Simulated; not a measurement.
Input (CCSD(T)/6-31G):

Input:
```yaml
crystal:
  periodic: [false, false, false]
  atoms:
    - {symbol: C, position_ang: [0.00150420, 0.06782275, 0.35234476]}
    - {symbol: H, position_ang: [0.00420647, -0.06617570, 1.47074893]}
    - {symbol: C, position_ang: [0.00836434, 1.49076899, -0.15367575]}
    - {symbol: H, position_ang: [-0.87400686, 2.03508487, 0.22502747]}
    - {symbol: H, position_ang: [0.89948318, 2.02456257, 0.21948169]}
    - {symbol: C, position_ang: [1.24463462, -0.68990047, -0.13394913]}
    - {symbol: H, position_ang: [1.26512854, -0.68733128, -1.22899581]}
    - {symbol: H, position_ang: [2.15557123, -0.18983784, 0.21049222]}
    - {symbol: H, position_ang: [1.26778541, -1.72832745, 0.23041004]}
    - {symbol: C, position_ang: [-1.25354649, -0.67507850, -0.12613720]}
    - {symbol: H, position_ang: [-1.28085629, -0.67222569, -1.22103440]}
    - {symbol: H, position_ang: [-1.28673820, -1.71317120, 0.23839815]}
    - {symbol: H, position_ang: [-2.15631350, -0.16425497, 0.22397568]}
basis:
  gaussian:
    orbitals: 6-31G
total_charge: -1
magnetization: {spin_polarized: false}
correlation: {method: ccsd_t, electrons: outside_noble_gas}
```

End of the output:

```
integrals: 0.03 GiB planned
796 factors; integrals over basis functions are off by at most 2.1e-4 eV
mean field: 0.15 GiB planned
mean field evaluation 1: about -4256.7260 eV, gradient 2.6e1 eV
mean field evaluation 2: about -4256.7221 eV, gradient 2.6e1 eV
mean field evaluation 4: about -4258.9560 eV, gradient 2.8e0 eV
mean field evaluation 8: about -4258.9842 eV, gradient 1.4e-2 eV
mean field evaluation 16: about -4258.9890 eV, gradient 3.7e-1 eV
mean field -4258.98420452 eV, -156.5147826731 hartree, gradient 1.9e-6 eV, S^2 0.000000; 1 other end points of the search recorded, 0 dependent functions left out
4 core orbitals not correlated
reference -4258.98420452 eV, -156.5147826731 hartree; 13, 13 occupied and 37, 37 virtual orbitals, 796 factors
second order -10.19052071 eV of doubles, -0.00000000 eV of singles
coupled cluster: 0.14 GiB planned
cycle   1  -11.09115547 eV  change   -9.0e-1 eV  update   7.8e-2
cycle   2  -11.50967701 eV  change   -4.2e-1 eV  update   2.7e-2
cycle   3  -11.57205709 eV  change   -6.2e-2 eV  update   1.1e-2
cycle   4  -11.57643569 eV  change   -4.4e-3 eV  update   4.3e-3
cycle   5  -11.57589067 eV  change    5.5e-4 eV  update   2.3e-3
cycle   6  -11.57540295 eV  change    4.9e-4 eV  update   9.9e-4
cycle   7  -11.57492870 eV  change    4.7e-4 eV  update   3.3e-4
cycle   8  -11.57490864 eV  change    2.0e-5 eV  update   1.3e-4
cycle   9  -11.57491913 eV  change   -1.0e-5 eV  update   4.5e-5
cycle  10  -11.57491825 eV  change    8.8e-7 eV  update   1.8e-5
perturbative correction -0.28330088 eV, -0.0104111155 hartree
Total energy: -4270.84242366 eV, -156.9505641886 hartree
```
